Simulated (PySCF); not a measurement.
Molecule: SMILES C[C@H](F)[C@@H](C)F, C$_{4}$H$_{8}$F$_{2}$.

Mapped SMILES: `[CH3:1][C@H:2]([F:3])[C@@H:4]([CH3:5])[F:6]`. Each H is labelled by its parent atom.

Geometry PBE0-D3(BJ)/def2-SVP throughout; GIAO in PySCF, gas phase, one conformer, non-relativistic; equivalent atoms averaged; functional PBE0.

(1) How do the absolute shieldings σ depend on the basis set? (ppm; last column core-seconds on 1 thread of an x86-64 server CPU, shared host)

(2) Which nucleus moves most, in ppm?

(3) Taking the largest basis, def2-TZVP (234 functions), as the yardstick, rank the others by their worst heavy-atom deviation.

## Answers

(1) 
```tsv
basis set	functions	C2/C4	C1/C5	F3/F6	H(C2)/H(C4)	H(C1)/H(C5)	core-s
STO-3G	38	171.3	215.9	436.7	30.70	31.64	2.3
6-31G	70	112.2	179.8	398.2	28.30	31.13	4.2
6-31G*	100	107.8	175.1	402.1	27.66	30.66	6
def2-SVP	124	105.6	175.5	406.0	27.41	30.10	7.2
pcSseg-1	142	92.5	164.9	390.8	27.26	29.85	11
6-311+G(2d,p)	210	95.4	168.0	384.1	27.36	30.18	15
def2-TZVP	234	93.3	167.6	384.5	27.36	30.17	19
```

(2) C2/C4 (sp3 CH bonded to F): from 92.5 ppm with pcSseg-1 to 171.3 ppm with STO-3G. The smallest spread is 1.79 ppm, at H(C1)/H(C5). Proton shifts span only some 12 ppm, so a few tenths of a ppm matter as much there as several ppm in carbon.

(3) 6-311+G(2d,p) 2.1 ppm (210 functions), pcSseg-1 6.3 ppm (142 functions), 6-31G* 17.6 ppm (100 functions), 6-31G 18.9 ppm (70 functions), def2-SVP 21.4 ppm (124 functions), STO-3G 78.0 ppm (38 functions).

A small basis that lands close on one nucleus may do so by chance; judge by the trend and by all nuclei.
